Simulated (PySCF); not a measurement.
H$_{6}$Si$_{2}$, triplet, at the geometry of the source list (a higher spin typed on purpose: for a closed-shell molecule this is an excited state). Base run: B3LYP/def2-SVP (PySCF).

Geometry (Å):
```xyz
8

Si    -1.1469     0.1166    -0.0172
Si     1.1469    -0.1166     0.0172
H     -1.7890    -0.7829    -0.9808
H     -1.5687     1.4734    -0.3791
H     -1.7607    -0.1703     1.2831
H      1.5687    -1.4734     0.3791
H      1.7890     0.7829     0.9808
H      1.7607     0.1703    -1.2831
```
Charge 0, spin multiplicity 3.
Orbitals are unrestricted.
All else is at PySCF's defaults.

Variants of this job, named by their change:

```
change                                     E (Eh)  HOMO (eV)  <S^2>  core-seconds (rough)                outcome
-------------------------------------  ----------  ---------  -----  --------------------  ---------------------
base                                   -582.17972      -1.93  2.004                    30              converged
functional = wb97x                     -582.11460      -4.02  2.005                    50              converged
functional = r2scan                    -582.08084      -1.63  2.007                    30              converged
functional = bp86                      -582.19565      -1.48  2.003                    10              converged
functional = o3lyp                     -582.11415      -1.66  2.004                    20              converged
functional = pbe                       -581.82111      -1.40  2.003                    20              converged
functional = b97-1                     -582.07430      -1.87  2.003                    20              converged
functional = b3lyp; dispersion = d3bj  -582.18905      -1.93  2.004                    30              converged
functional = pbe0                      -581.88281      -2.22  2.005                    20              converged
functional = hse06                     -581.91361      -1.84  2.005                    60              converged
functional = bhandhlyp                 -582.12161      -2.77  2.007                    20              converged
functional = m062x                     -582.07489      -2.82  2.005                    30              converged
functional = wb97x_v                            -          -      -                     -  cut at the time limit
```

Absolute energies of different levels of theory aren't comparable as measures of quality.

Open shells are given as the SCF converged; they aren't shown to be the lowest states, and a large step between rows can be another state.
